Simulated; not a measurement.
1T (CdI2-type) HfSe₂ was calculated with LC-ωPBE (PAW).

Numerical settings: plane-wave cutoff 460 eV, 9×9×4 k mesh (along the axes of the cell as run), Fermi–Dirac smearing 0.01 eV, scalar-relativistic PAW data made under PBE.

Cell (relaxed at this level):

```
HfSe2
1.0
    1.87880    -3.25419     0.00000
    1.87880     3.25419     0.00000
    0.00000     0.00000     6.61419
Hf Se
1 2
Direct
  0.00000   0.00000   0.00000
  0.33333   0.66667   0.23367
  0.66667   0.33333   0.76633
```

**Question.** What does this level give for the band gap?

**Answer.** 
- band gap = 5.58 eV (on the SCF k mesh)

Note: the cell comes from a level without a dispersion term, which matters for the spacing of layers, chains or molecules; the cell has widely spaced layers and the level no dispersion term, so their spacing and the moduli can rest on weak binding.

Spin–orbit coupling is not included.

The computed numbers hold no vibrational or temperature effects.

Computing time: roughly 70 core-minutes.
